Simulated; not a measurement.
System: methylenecyclopropane, C4H6, net charge 0, singlet state. 
Structure (B3LYP-D3(BJ)/def2-TZVP minimum search):
SMILES: C1C(C1)=C
```xyz
10

C     -0.0001    -0.0010     0.3152
C     -0.0109    -0.7656    -0.9306
C      0.0114     0.7712    -0.9260
C     -0.0005    -0.0049     1.6307
H     -0.9288    -1.2554    -1.2350
H      0.8927    -1.2818    -1.2345
H      0.9296     1.2628    -1.2268
H     -0.8919     1.2893    -1.2273
H     -0.0141    -0.9321     2.1913
H      0.0127     0.9188     2.1969
```
Charge 0, spin multiplicity 1.

Property: atomisation energy (electronic, to ground-state atoms); the coupled-cluster value holds the core correlation from cc-pwCVTZ, in kcal/mol. Valence correlation only, unless marked. Open shells are spin-unrestricted. No spin-orbit coupling. Non-relativistic. Basis-set limits of correlation are two-point, X^-3; Hartree-Fock from the larger set. [CCSD(T)-MP2]/basis is that difference in the basis named.

Level to compare with: RI-MP2/CBS(cc-pVTZ,cc-pVQZ)+[CCSD(T)-MP2]/cc-pVTZ plus the core term, 995.3 kcal/mol. It is a level with limits of its own, and the differences hold the functionals' basis error too.

### Question
Rank these functionals by how close they come to RI-MP2/CBS(cc-pVTZ,cc-pVQZ)+[CCSD(T)-MP2]/cc-pVTZ, closest first: BLYP/def2-TZVPD; r2SCANh/def2-TZVPD; wB97M-V/def2-TZVPD.

### Answer
wB97M-V/def2-TZVPD (range-separated hybrid meta-GGA with VV10, 994.8 kcal/mol, difference -0.5), r2SCANh/def2-TZVPD (hybrid meta-GGA, 991.2 kcal/mol, difference -4.1), BLYP/def2-TZVPD (GGA, 983.3 kcal/mol, difference -12.0)
